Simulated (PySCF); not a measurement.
**Core binding energy against partial charge**

Compound: C₄H₆O.
Atom-mapped SMILES: `[CH3:1][O:2][CH:3]1[CH:4]=[CH:5]1`

Binding energies: PySCF, delta-SCF UKS SCAN, pcX-2 on the ionised atom, pcseg-1 elsewhere, spin-free X2C. Charges: PBE0/pcSseg-1 ground-state density, for the ionised atom.

```
atom                 environment  C 1s (eV)  Mulliken (e)  IAO (e)  Hirshfeld (e)  ESP (e)
  C4            alkene CH carbon     290.96        -0.084   -0.140         -0.045   -0.234
  C1              methoxy carbon     292.04        -0.038   -0.193         -0.044   -0.189
  C3  sp3 carbon bound to oxygen     292.40        +0.108   +0.075         +0.013   +0.073
```

How well does each charge scheme correlate with the binding energies over these sites?

Mulliken: r = 0.84, slope 6.3 eV per e; ESP: r = 0.78, slope 3.5 eV per e; Hirshfeld: r = 0.71, slope 15.9 eV per e; IAO: r = 0.55, slope 2.9 eV per e. Mulliken charges have the highest r, on only 3 points.

The point-charge model writes a binding energy as kq + V + constant, with V the potential of the other atoms' charges at the site. What does it give with the Mulliken charges?

V = Σ 14.40 eV Å × q/r over all other atoms: +0.59 eV at C4, -0.01 eV at C1, -3.01 eV at C3. Fitting binding energy − V to q gives k = 25.5 eV per e and leaves an rms residual of 0.21 eV, against 0.33 eV for the fit on q alone. The model has no term for differences in relaxation between sites.

Isolated species at its PBE0-D3(BJ)/def2-SVP geometry (one conformer only).

Conformer computed: `[CH3:1][O:2][CH:3]1[CH:4]=[CH:5]1`: C1–O2–C3–C4 -150°.

Time and hardware: of two timed runs behind this (inputs of 11 atoms), the shorter needed 8.2 s of wall time and the longer 28 s, on one thread (processor not recorded). Of these: PBE0/pcSseg-1 NMR shielding, 8.2 s.
